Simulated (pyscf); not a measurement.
Thermochemistry of product channels of HO–Hf(OH)(OH)–O–SnH₃ (SMILES [OH][Hf]([OH])([OH])[O][SnH3]) + HCl (SMILES Cl) on the singlet surface, in kJ/mol, from ωB97M-D3(BJ)/def2-TZVP energies (ideal gas, 1 atm, RRHO with modes under 100 cm⁻¹ raised to 100, one conformer, R ln 2 for chiral ones without a mode under 150 cm⁻¹). Optimised with ωB97X-D3(BJ)/def2-SVP in PySCF.

| products | ΔE | ΔH(298 K) | ΔG(600 K) | ΔG(900 K) |
|---|---|---|---|---|
| HO–Hf(OH)(OH)–OH (SMILES [OH][Hf]([OH])([OH])[OH]) + Cl–SnH₃ (SMILES [Cl][SnH3]) | [?] | -49.8 | -51.0 | -50.6 |
| HO–Hf(OH)(OH)–Cl (SMILES [OH][Hf]([OH])([OH])[Cl]) + HO–SnH₃ (SMILES [OH][SnH3]) | -23.5 | -17.4 | -25.6 | -28.1 |

**Question.** Fill in the missing entries.

**Answer.** 
- HO–Hf(OH)(OH)–OH (SMILES [OH][Hf]([OH])([OH])[OH]) + Cl–SnH₃ (SMILES [Cl][SnH3]), ΔE: -54.8

These are energies of the channels, which say nothing of barriers. Elements past Kr carry the def2 core potentials, without spin-orbit coupling.
